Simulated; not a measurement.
`OCC(O)O` + H–F → `OC(O)F` + CH₃OH  (substitution at a C–C bond)

Computed with an electronic-structure code on PBE0-D4/def2-TZVP structures; ΔE is electronic, products minus reactants. CCSD(T)/CBS is the MP2 limit (def2-TZVPP, def2-QZVPP) plus CCSD(T) − MP2 in def2-TZVPP, frozen cores. This one scheme is used for every species. DFT in def2-TZVPP. One conformer a species, not always the lowest.

`OCC(O)O`:

Cartesian coordinates in Å:
```
O -0.018 1.596 0.522
C 0.383 0.774 -0.552
C 0.122 -0.678 -0.207
O -1.280 -0.802 -0.115
O 0.744 -1.036 0.985
H -0.966 1.462 0.633
H -0.137 1.034 -1.481
H 1.454 0.929 -0.691
H 0.520 -1.349 -0.977
H -1.466 -1.648 0.304
H 0.645 -0.280 1.579
```

H–F:

Cartesian coordinates in Å:
```
F -0.436 0.057 0.136
H 0.436 -0.057 -0.136
```

`OC(O)F`:

Z-matrix (Å, degrees):
```
C
O 1 1.368
F 1 1.359 2 110.7
O 1 1.380 2 113.2 3 -117.0
H 1 1.095 2 106.9 3 117.6
H 2 0.966 1 107.6 3 63.9
H 4 0.962 1 107.9 2 -60.7
```

CH₃OH:

```xyz
6

C     0.310   -0.097   -0.146
O    -0.985   -0.269    0.383
H     0.671   -1.085   -0.435
H     1.010    0.319    0.589
H     0.316    0.542   -1.038
H    -1.322    0.589    0.647
```

| level | ΔE (eV) |
| --- | --- |
| PBE0-D4 | 0.22 |
| B2PLYP | 0.18 |
| PBE | 0.15 |
| PBE0 | 0.17 |
| MP2/def2-TZVPP | 0.36 |
| CCSD(T)/def2-TZVPP | 0.29 |
| HF/CBS(def2) | -0.03 |
| CCSD/CBS(def2) | 0.31 |

Q: What does CCSD(T)/CBS give? (Estimate.)

A: Computed: +0.34 eV. The listed levels differ from it by -0.12, -0.16, -0.19, -0.17, 0.02, -0.05, -0.37, -0.03 eV.

Largest T1 diagnostic among the species: 0.011.

The D4 term adds +0.09 eV with B3LYP and +0.05 eV with PBE0; it sums over pairs of atoms, weighted by their polarisabilities, and B3LYP, whose exchange is more repulsive, gets the larger term. In def2-TZVPP, CCSD(T) changes the Hartree–Fock value by +0.31 eV (the triples alone add +0.03 eV) and MP2 changes it by +0.38 eV.

B3LYP here is the variant with VWN-RPA as its local correlation; programs differ in this.

CCSD(T)/CBS has its own doubt, a few kJ/mol and more with outer-core shells, so smaller differences from it don't rank the levels.

Wall-clock times of runs on species here (2 to 11 atoms): PBE0-D4/def2-TZVPP single point (4 runs), 0.15 to 2.4 s each on 2 to 4 threads; PBE0-D4/def2-TZVP relaxation (4 runs), 0.76 to 22 s each on 2 to 4 threads; MP2/def2-QZVPP single point (2 runs), 12 to 21 s each on 2 to 4 threads; CCSD(T)/def2-TZVPP single point (4 runs), 0.25 s to 2.6 min each on 2 to 4 threads; PBE0-D4/def2-TZVP vibrational analysis (3 runs), 1.2 to 60 s each on 2 threads; CCSD(T)/def2-QZVPP single point (2 runs), 0.75 to 87 s each on 2 threads. The processor was Arm Neoverse V1 (where recorded). Some hosts were shared, and the program was a development build.
